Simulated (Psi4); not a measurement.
**[NO2]+ (SMILES O=[N+]=O) at FNO-CCSD(T)/6-31G(d) (spherical functions, occ tolerance 0.0003, sweep point 2)**

What is the energy change on altering one bond length of [NO2]+ at FNO-CCSD(T)/6-31G* (spherical functions, occ tolerance 0.0003, sweep point 2)? 

The calculation is run with Psi4 1.11.

4 further runs of the same task are left out: 2 that didn't finish, 2 set aside as unsound or not needed.

## Step 1: The system as given

[NO2]+: 3 atoms, total charge +1, spin state singlet. SMILES: `O=[N+]=O`. Geometry: relaxed at PBE0-D4/def2-TZVP.

Bond lengths: O1–N2 1.110 Å, N2–O3 1.110 Å. Angles: O1–N2–O3 180.0°.

## Step 2: A single-point energy at FNO-CCSD(T)/6-31G(d) (spherical functions, occ tolerance 0.0003, sweep point 2)

File job.in:

```
memory 1600 mb

molecule mol {
  1 1
  O     -0.572980     0.927020    -0.209580
  N     -0.000010    -0.000010     0.000000
  O      0.572990    -0.927010     0.209580
  symmetry c1
}

set {
  basis 6-31G*
  puream true
  scf_type pk
  dft_radial_points 99
  dft_spherical_points 590
  num_frozen_docc 3
  occ_tolerance 0.0003
}

e, wfn = energy('fno-ccsd(t)', return_wfn=True)
```

The run is started by

```
$ psi4 -i job.in -o job.out -n 1
```

job.out:

```text
[...]
  Running in c1 symmetry.
[...]
  Nuclear repulsion =   68.664162171166481
[...]
  Multiplicity = 1
[...]
  Nalpha       = 11
  Nbeta        = 11
[...]
    Number of basis functions: 42
[...]
   @RHF iter   1:  -203.51857750930409    4.03425e-01   1.52314e-02 ADIIS/DIIS
[...]
   @RHF iter  10:  -203.67507831522786   -8.49809e-12   8.00855e-09 DIIS
[...]
    Orbital Energies [Eh]
    ---------------------
    Doubly Occupied:
       1A    -21.125802     2A    -21.125719     3A    -16.333154
       4A     -2.129837     5A     -1.991086     6A     -1.268304
       7A     -1.207299     8A     -1.207299     9A     -1.180875
      10A     -0.928207    11A     -0.928207
[...]
  @RHF Final Energy:  -203.67507831522786
   => Energetics <=
    Nuclear Repulsion Energy =             68.6641621711664811
    One-Electron Energy =                -405.8269028941141414
    Two-Electron Energy =                 133.4876624077197960
    Total Energy =                       -203.6750783152278643
[...]
 Multipole Moments:
 ------------------------------------------------------------------------------------
     Multipole            Electronic (a.u.)      Nuclear  (a.u.)        Total (a.u.)
 ------------------------------------------------------------------------------------
 L = 1.  Multiply by 2.5417464519 to convert [e a0] to [Debye]
 Dipole X            :         -0.0000192            0.0000001           -0.0000191
 Dipole Y            :          0.0000009           -0.0000000            0.0000009
 Dipole Z            :         -0.0000269            0.0000000           -0.0000269
 Magnitude           :                                                    0.0000330
[...]
      * MP2 total energy:                   -204.222135874798
[...]
      * MP2 total energy:                   -204.222135874798
[...]
      * MP3 total energy:                   -204.178786248751
[...]
      * CCSD total energy:                  -204.195684174144
[...]
      * CCSD(T) total energy                -204.222378421012
[...]
```

Wall time 3.6 s (1 thread of Intel Xeon at 2.70GHz, shared host); peak memory 0.21 GiB.

## Step 3: The distorted shape, same level

File no2.inp:

```
memory 1600 mb

molecule {
  1 1
  O     -1.031358     1.668647    -0.377245
  N     -0.000010    -0.000010     0.000000
  O      0.572990    -0.927010     0.209580
  symmetry c1
}

set basis 6-31G*
set puream true
set scf_type pk
set dft_radial_points 99
set dft_spherical_points 590
set num_frozen_docc 3
set occ_tolerance 0.0003

energy('fno-ccsd(t)')
```

The run is started by

```
$ psi4 -i no2.inp -o no2.out -n 1
```

no2.out:

```text
[...]
  Running in c1 symmetry.
[...]
  Nuclear repulsion =   52.436649935737321
[...]
  Multiplicity = 1
[...]
  Nalpha       = 11
  Nbeta        = 11
[...]
    Number of basis functions: 42
[...]
   @RHF iter   1:  -203.02923291788207   -4.40149e-01   2.01572e-02 ADIIS/DIIS
[...]
   @RHF iter  13:  -203.53578979217849   -2.10321e-12   7.19101e-09 DIIS
[...]
    Orbital Energies [Eh]
    ---------------------
    Doubly Occupied:
       1A    -21.235241     2A    -20.939330     3A    -16.286143
       4A     -2.122250     5A     -1.501461     6A     -1.357574
       7A     -1.145592     8A     -1.131994     9A     -1.131994
      10A     -0.798036    11A     -0.798036
[...]
  @RHF Final Energy:  -203.53578979217849
   => Energetics <=
    Nuclear Repulsion Energy =             52.4366499357373215
    One-Electron Energy =                -375.0495780597177031
    Two-Electron Energy =                 119.0771383318019048
    Total Energy =                       -203.5357897921784911
[...]
 Multipole Moments:
 ------------------------------------------------------------------------------------
     Multipole            Electronic (a.u.)      Nuclear  (a.u.)        Total (a.u.)
 ------------------------------------------------------------------------------------
 L = 1.  Multiply by 2.5417464519 to convert [e a0] to [Debye]
 Dipole X            :          0.0000028            0.0000001            0.0000029
 Dipole Y            :         -0.0000001           -0.0000000           -0.0000001
 Dipole Z            :         -1.2157640            0.0021956           -1.2135683
 Magnitude           :                                                    1.2135683
[...]
      * MP2 total energy:                   -204.003386853883
[...]
      * MP2 total energy:                   -204.003386853883
[...]
      * MP3 total energy:                   -203.995200461498
[...]
      * CCSD total energy:                  -204.024021560936
[...]
      * CCSD(T) total energy                -204.043335355163
[...]
```

Run time: 4.8 s. Hardware: 1 thread of Intel Xeon at 2.70GHz, shared host; peak memory 0.21 GiB.

## Step 4: Results

At FNO-CCSD(T)/6-31G* (spherical functions, occ tolerance 0.0003, sweep point 2), 3 core orbitals frozen:

| quantity | value |
| --- | --- |
| first shape: total energy | -204.22238 Eh |
| first shape: HOMO energy (Hartree–Fock orbitals) | -25.26 eV |
| first shape: LUMO energy (Hartree–Fock orbitals) | -6.18 eV |
| first shape: HOMO–LUMO gap (Hartree–Fock orbitals) | 19.08 eV |
| first shape: correlation energy (3 core orbitals frozen) | -547.3 mEh |
| first shape: (T) correction | -26.69 mEh |
| first shape: T1 diagnostic | 0.021 |
| distorted shape: total energy | -204.04334 Eh |
| distorted shape: HOMO energy (Hartree–Fock orbitals) | -21.72 eV |
| distorted shape: LUMO energy (Hartree–Fock orbitals) | -8.56 eV |
| distorted shape: HOMO–LUMO gap (Hartree–Fock orbitals) | 13.15 eV |
| distorted shape: correlation energy (3 core orbitals frozen) | -507.5 mEh |
| distorted shape: (T) correction | -19.31 mEh |
| distorted shape: T1 diagnostic | 0.024 |
| energy change with the O1–N2 bond stretched from 1.110 to 1.998 Å | 4.872 eV |

In words: With the O1–N2 bond stretched from 1.110 to 1.998 Å the energy rises by 4.87 eV (112 kcal/mol). The first shape isn't relaxed at this level, so the change isn't measured from a minimum. The T1 diagnostic (first shape) of 0.021 is above the customary mark for such species, so a single reference may not serve. The triples (first shape) make up 4.9 % of the correlation energy. The T1 diagnostic (distorted shape) of 0.024 is above the customary mark for such species, so a single reference may not serve. The triples (distorted shape) make up 3.8 % of the correlation energy.
